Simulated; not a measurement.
A nudged elastic band was laid between two geometries of C₂H₂FS (6 atoms, charge 0, multiplicity 2).

Computed with an electronic-structure code, UKS PBE0-D4/6-31G*.

```
movable images  : 7
climbing image  : yes
spring          : 5.0 eV/Å²
optimiser       : quadratic models (default)
start path      : through a guess of the saddle point
force threshold : 0.05 eV/Å
iteration limit : 60
end points      : relaxed
```

First end point:

```xyz
6
Properties=species:S:1:pos:R:3
F 1.432 0.065 -1.166
C 0.205 -0.428 -0.916
C -0.438 -0.256 0.220
S -0.039 0.304 1.767
H -0.199 -0.971 -1.766
H -0.961 1.287 1.862
```

Last end point:

```xyz
6
Properties=species:S:1:pos:R:3
F 1.393 -0.395 -0.953
C 0.123 -0.214 -0.661
C -0.304 0.198 0.569
S 0.713 0.531 1.873
H -0.540 -0.426 -1.496
H -1.385 0.305 0.669
```

(1) Which bonds break or form, and what moves?

(2) Give the energies along the band, and the barrier.

(3) What is the geometry of the highest image?

(4) What are the harmonic wavenumbers there?

Answers

(1) Bonds broken: S4–H6. Bonds formed: C3–H6.

(2) The forces met the threshold. The highest image is number 4 of 0 to 8, 1.40 eV above the first end and 2.86 eV above the last; the last end lies 1.46 eV below the first. A vibrational analysis at the climbing image gives one clearly imaginary mode, 1737i cm⁻¹: a first-order saddle point.

```tsv
image	path coordinate (Å)	energy (eV)	S4–H6 (Å)	C3–H6 (Å)
0	0.00	0.00	1.35	2.31
1	0.32	0.06	1.35	2.23
2	0.65	0.29	1.34	2.06
3	0.97	0.85	1.36	1.76
4	1.29	1.40	1.48	1.42
5	1.59	0.62	1.75	1.19
6	1.89	-0.57	2.04	1.09
7	2.19	-1.29	2.30	1.08
8	2.49	-1.46	2.43	1.09
```

(3) 
```xyz
6
Properties=species:S:1:pos:R:3:forces:R:3
F 1.469 -0.151 -1.177 0.00 0.00 0.00
C 0.186 -0.320 -0.805 0.01 0.00 -0.01
C -0.233 -0.081 0.421 0.00 0.00 0.01
S 0.135 0.515 1.975 0.00 0.00 0.00
H -0.445 -0.678 -1.612 0.00 0.00 0.00
H -1.113 0.716 1.199 0.00 0.00 0.00
```

(4) 1737i, 131, 275, 380, 654, 731, 801, 1127, 1339, 1744, 2103, 3254 cm⁻¹.

Run time: 2.2 min on 2 threads of Arm Neoverse V1, with other jobs on the host, peak memory 0.17 GiB.
